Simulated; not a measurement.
Input file:

```yaml
crystal:
  periodic: [false, false, false]
  atoms:
    - {symbol: Ti, position_ang: [0.000000, 0.000000, -0.124800]}
    - {symbol: H, position_ang: [0.000000, 0.000000, -1.597800]}
    - {symbol: H, position_ang: [0.000000, 0.000000, 1.722600]}
basis:
  gaussian: {orbitals: def2-mTZVP}
magnetization: {spin_polarized: true, initial_magnetization: 0}
correlation: {method: bccd, electrons: valence}
charge: 1
```

```sh
$ dft run in.yaml --threads 1 --pin off --events-out ev --progress --plain --max-ram 2393MiB
```

(1) One thing in this input was set wrong on purpose, beside settings that are merely unusual. What is the gravest fault, and what does the program do?

## Answers

(1) Unknown input key. How the run ends: refused.
```
Error: YAML parse error: error: line 11 column 1: unknown field `charge`, expected one of crystal, accuracy, basis, kpoints, hamiltonian, magnetization, projection, total_charge, correlation, batch, efield, external_charges, scf, relax, neb, saddle, md, ramp, phonons, dielectric, real_time, elastic, magnetic_configurations, gw, evaluate, workflow, output, checkpoint, execution
  --> <input>:11:1
   |
 9 | magnetization: {spin_polarized: true, initial_magnetization: 0}
10 | correlation: {method: bccd, electrons: valence}
11 | charge: 1
   | ^ unknown field `charge`, expected one of crystal, accuracy, basis, kpoints, hamiltonian, magnetization, projection, total_charge, correlation, batch, efield, external_charges, scf, relax, neb, saddle, md, ramp, phonons, dielectric, real_time, elastic, magnetic_configurations, gw, evaluate, workflow, output, checkpoint, execution
```

Timing: the BCCD/def2-mTZVP run behind this (3 atoms in its input) lasted 0.03 s of wall time on one thread of Arm Neoverse N1. The host was shared with other jobs. The program was a development build.
